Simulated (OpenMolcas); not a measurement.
# C4H9Cl (2-chlorobutane) at B98/def2-TZVP (RICD fitting)

Aim: the vertical ionisation energy of C4H9Cl (2-chlorobutane) at B98/def2-TZVP (RICD fitting), from 2 runs. 

Program for the calculation: OpenMolcas 26.06.

7 further runs of the same task are left out: 1 that didn't finish, 6 set aside as unsound or not needed.

## 1. The system as given

C4H9Cl: 14 atoms, total charge 0, spin state singlet. As SMILES, `CCC(C)Cl`. Geometry: relaxed at GFN2-xTB. This is one conformer, not always the lowest.

Bond lengths: C1–C2 1.523 Å, C2–C3 1.523 Å, C3–C4 1.518 Å, C3–Cl5 1.799 Å, C1–H6 1.087 Å, C1–H7 1.087 Å, C1–H8 1.088 Å, C2–H9 1.093 Å, C2–H10 1.092 Å, C3–H11 1.094 Å, C4–H12 1.088 Å, C4–H13 1.088 Å, C4–H14 1.087 Å. Some angles: C1–C2–C3 112.8°, C2–C3–C4 112.7°, C2–C3–Cl5 109.3°, C4–C3–Cl5 108.4°, C1–C2–H9 109.5°, C1–C2–H10 109.7°, C3–C2–H9 107.7°, C3–C2–H10 109.1°, C2–C1–H6 110.3°, C2–C1–H7 110.4°.

## 2. The energy at B98/def2-TZVP (RICD fitting)

Contents of struct.xyz:

```xyz
14

C     -0.902700     1.686170     0.349510
C      0.166150     0.606600     0.461880
C     -0.128070    -0.607190    -0.410340
C      0.874490    -1.729660    -0.208510
Cl    -0.094330    -0.119140    -2.141130
H     -0.652120     2.532030     0.984580
H     -0.981940     2.036510    -0.676260
H     -1.872040     1.298560     0.656850
H      0.231020     0.264090     1.497750
H      1.137660     1.019330     0.182500
H     -1.146150    -0.964380    -0.231920
H      0.827540    -2.082840     0.819770
H      1.883180    -1.377410    -0.412030
H      0.657300    -2.562680    -0.872650
```

Contents of job.inp:

```
* C4H9Cl Kohn-Sham DFT
>>> EXPORT MOLCAS_PRINT=2
&GATEWAY
BasLib=$CurrDir
Coord=struct.xyz
Basis=def2-TZVP
Group=NoSym
RICD
&SEWARD
&SCF
KSDFT=HYB_GGA_XC_SB98_2C
Thresholds=1e-06 0.001 0.001 0.01
PrOrbitals=0
```

The basis set def2-TZVP is read from a file made from the Basis Set Exchange's data (not shown).

Run with:

```sh
$ export MOLCAS_MEM=1860
$ pymolcas job.inp > job.log
```

The program printed:

```text
--- Start Module: gateway ---
[...]
--- Stop Module: gateway /rc=_RC_ALL_IS_WELL_ ---
--- Start Module: seward ---
[...]
      Basis functions          215
--- Stop Module: seward /rc=_RC_ALL_IS_WELL_ ---
[...]
--- Start Module: scf ---
[...]
       Convergence after   9 Iterations
[...]
::    Total KS-DFT energy                            -618.0241169447
[...]
      Total spin, S                                     0.0000000000
[...]
      Total electronic charge=   50.000000
      Total            charge=   -0.000000
[...]
      Dipole Moment (debye):
      Origin of the operator (angstrom)=   -0.0336   -0.0492   -0.7670
                   X=  8.5934E-02               Y= -4.5807E-01               Z=  2.0156E+00           Total=  2.0688E+00
      Quadrupole Moment (debye*angstrom):
[...]
--- Stop Module: scf /rc=_RC_ALL_IS_WELL_ ---
[...]
```

It took 48 s on 1 thread of Arm Neoverse V1, shared host; peak memory 0.25 GiB.

## 3. The doublet cation

struct.xyz is that of step 2.

Contents of job.input:

```
>>> EXPORT MOLCAS_PRINT=2

&gateway
 baslib=$CurrDir
 coord=struct.xyz
 basis=def2-TZVP
 group=NoSym
 ricd

&seward

&scf
 uhf
 charge=1
 spin=2
 ksdft=HYB_GGA_XC_SB98_2C
 thresholds=1e-06 0.001 0.001 0.01
 prorbitals=0
```

The basis set def2-TZVP is read from a file made from the Basis Set Exchange's data (not shown).

Run with:

```sh
$ export MOLCAS_MEM=1860
$ pymolcas job.input > job.log
```

The program printed:

```text
--- Start Module: gateway ---
[...]
--- Stop Module: gateway /rc=_RC_ALL_IS_WELL_ ---
--- Start Module: seward ---
[...]
      Basis functions          215
--- Stop Module: seward /rc=_RC_ALL_IS_WELL_ ---
[...]
--- Start Module: scf ---
[...]
       Convergence after  17 Iterations
[...]
::    Total KS-DFT energy                            -617.6376045598
[...]
      Total spin, S                                     0.5015338065
[...]
      Total electronic charge=   49.000000
      Total            charge=    1.000000
[...]
      Dipole Moment (debye):
      Origin of the operator (angstrom)=   -0.0336   -0.0492   -0.7670
                   X=  3.3908E-02               Y= -9.4113E-01               Z=  1.0301E+00           Total=  1.3957E+00
      Center of Charge (angstrom)
[...]
--- Stop Module: scf /rc=_RC_ALL_IS_WELL_ ---
[...]
```

It took 2.6 min on 1 thread of Arm Neoverse V1, shared host; peak memory 0.26 GiB.

## 4. What came out

At B98/def2-TZVP (RICD fitting):

| quantity | value |
| --- | --- |
| singlet C4H9Cl: total energy | -618.02412 Eh |
| singlet C4H9Cl: dipole moment | 2.07 D |
| singlet C4H9Cl: HOMO energy | -8.03 eV |
| singlet C4H9Cl: LUMO energy | 0.88 eV |
| singlet C4H9Cl: HOMO–LUMO gap | 8.91 eV |
| doublet cation: total energy | -617.63760 Eh |
| doublet cation: HOMO energy (highest over α and β) | -14.54 eV |
| doublet cation: LUMO energy (lowest over α and β) | -12.88 eV |
| doublet cation: ⟨S²⟩ | 0.753 |
| vertical ionisation energy (to the doublet cation) | 10.518 eV |

What this shows: Removing an electron at fixed nuclei costs 10.52 eV (243 kcal/mol). The negative HOMO energy of the first species, 8.03 eV, lies 2.49 eV below that difference. Mulliken charges (doublet cation) run from -0.35 on C1 to +0.34 on Cl5.
